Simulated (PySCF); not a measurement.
Molecule: SMILES [SiH2]1CC1, C$_{2}$H$_{6}$Si.

Numbering as in the mapped SMILES `[CH2:1]1[CH2:2][SiH2:3]1`. Hydrogens are named by the atom that carries them.

Spin–spin couplings on one PBE0-D3(BJ)/def2-SVP geometry, PySCF 2.14, gas phase, non-relativistic, equivalent pairs averaged; isotopes 29Si, 1H, 13C; basis pcJ-1.

How do the couplings (Hz) change with the functional? Times are CPU seconds on 1 thread of an Arm Neoverse N1, shared host.

Answers


```tsv
functional	functions	1J(Si3,H(Si3))	1J(C1,H(C1))	1J(C1,Si3)	1J(C1,C2)	2J(H(Si3),H(Si3))	2J(H(C1),H(C1))	2J(Si3,H(C1))	core-s
HF	145	-317.0	192.3	-74.9	32.9	32.0	-25.3	16.5	13
LDA	145	-230.6	128.2	-5.5	2.6	24.5	-6.8	2.5	11
PBE	145	-250.1	150.1	-14.6	8.2	27.4	-9.9	3.7	19
KT2	145	-284.3	160.7	-11.0	0.4	35.2	-13.3	5.2	19
B3LYP	145	-276.6	162.5	-23.1	12.7	33.8	-11.1	4.6	21
PBE0	145	-258.1	153.9	-23.2	11.9	27.7	-11.9	5.2	23
B97-2	145	-267.6	147.3	-31.0	12.0	26.9	-10.0	4.0	23
BHandHLYP	145	-289.4	172.7	-36.0	19.4	36.0	-14.1	6.7	25
CAM-B3LYP	145	-272.4	159.4	-24.2	13.6	34.6	-11.5	4.9	32
```
